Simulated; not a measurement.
The pair A = HCl (SMILES Cl) (first 2 atoms), B = HCl (SMILES Cl); geometry from B3LYP-D3(BJ)/def2-TZVP.
(charge 0, multiplicity 1):
```xyz
4

Cl     0.1615     0.4701     0.0703
H     -0.6097    -0.4458    -0.3928
Cl    -0.6920    -0.9848     3.4172
H     -0.2724    -0.3394     2.3842
```

Frozen-core correlation. MP2 and its Hartree–Fock in aug-cc-pV(Q+d)Z are density fitted.

Codes used: the program with Gaussian orbitals. Values without a source in brackets are computed.

The counterpoise-corrected interaction energy is E(AB) − E(A in the pair's basis) − E(B in the pair's basis). Total energies (hartree):

```
level                              AB  A in the pair's basis  B in the pair's basis
-----------------------  ------------  ---------------------  ---------------------
HF/aug-cc-pV(T+d)Z       -920.2171496           -460.1085498           -460.1083974
CCSD(T)/aug-cc-pV(T+d)Z  -920.6947682           -460.3461226           -460.3458483
HF/aug-cc-pV(Q+d)Z       -920.2238087           -460.1118648           -460.1117349
CCSD(T)/aug-cc-pV(Q+d)Z  -920.7348439           -460.3659706           -460.3658383
```

Work out the counterpoise-corrected interaction energy at the basis-set limit: extrapolate the CCSD(T) correlation part as X⁻³, take Hartree–Fock from the larger set.


1. Differences (1 hartree = 627.509 kcal/mol): HF/aug-cc-pV(T+d)Z -0.127; CCSD(T)/aug-cc-pV(T+d)Z -1.755; HF/aug-cc-pV(Q+d)Z -0.131; CCSD(T)/aug-cc-pV(Q+d)Z -1.905.
2. Correlation parts, CCSD(T) less HF: -1.628 in aug-cc-pV(T+d)Z (X = 3), -1.773 in aug-cc-pV(Q+d)Z (X = 4).
3. Limit (4³·(-1.773) − 3³·(-1.628))/(4³ − 3³) = -1.879; with HF/aug-cc-pV(Q+d)Z it gives -2.010.
Result: -2.01 kcal/mol, against -1.76 at CCSD(T)/aug-cc-pV(T+d)Z. It is an estimate of this method's limit, not of the exact value.
